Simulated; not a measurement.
`CC1C=C1` + H₂O → `OC1C=C1` + CH₄ at 298.15 K and 1 bar (formal hydrolysis of a C–C bond).

Isolated molecules relaxed with PBE0-D4/def2-TZVP; ΔE leaves out vibrations. CCSD(T)/CBS adds triple-zeta CCSD(T) − MP2 to the extrapolated MP2 energy (def2 sets, frozen cores). This one scheme is used for every species. Each species was taken in one conformer, which may not be the lowest.

```csv
species,CCSD(T)/CBS energy (Eh),H − E (kJ/mol),S (J/(mol·K))
`CC1C=C1`,-155.72298,235.8,280.9
H₂O,-76.37941,66.4,188.7
`OC1C=C1`,-191.63151,173.9,277.3
CH₄,-40.46206,127.4,186.2
```

H − E and S are ideal-gas, rigid-rotor, harmonic terms from PBE0-D4/def2-TZVP, for one conformer and one mirror image of each species. 1 Eh = 2625.50 kJ/mol, R = 8.31446 J/(mol·K).

**Question.** By hand: ΔE, ΔH, ΔS and ΔG.

**Answer.** ΔE = (-191.63151) + (-40.46206) − (-155.72298) − (-76.37941) = 0.00882 Eh = 23.2 kJ/mol. Δ(H − E) = 173.9 + 127.4 − 235.8 − 66.4 = -0.9, so ΔH = 22.3 kJ/mol. ΔS = 277.3 + 186.2 − 280.9 − 188.7 = -6.1 J/(mol·K). ΔG = 22.3 − 298.15 × (-6.1)/1000 = 24.1 kJ/mol.

**Question.** By hand: the equilibrium constant, and the temperature at which ΔG would vanish if ΔH and ΔS stayed fixed.

**Answer.** log₁₀ K = −ΔG/(RT ln 10) = -4.2. ΔH and −TΔS have one sign here, so there is no such temperature.

The number of gas molecules stays the same, so ΔS is small and ΔH decides. A doubt of 5 kJ/mol in ΔE shifts log₁₀ K by 0.9 here. Other conformers and mirror images would add mixing entropy, several J/(mol·K) or more a flexible species. These are equilibria of isolated gas molecules and say nothing of rates. Largest T1 diagnostic: 0.011 (customary marks: 0.02 for closed shells, 0.045 for open ones).

ΔS is within the doubt of such terms, so its sign, and with it that verdict, could turn.

Wall times of runs on species here (3 to 10 atoms): PBE0-D4/def2-TZVP relaxation (4 runs), 0.8 to 23 s each; PBE0-D4/def2-TZVP vibrational analysis (4 runs), 0.8 s to 1.7 min each. They ran on 2 threads of Arm Neoverse V2 or Intel Xeon Platinum 8375C (where recorded). Some hosts were shared with other jobs. The program was a development build.
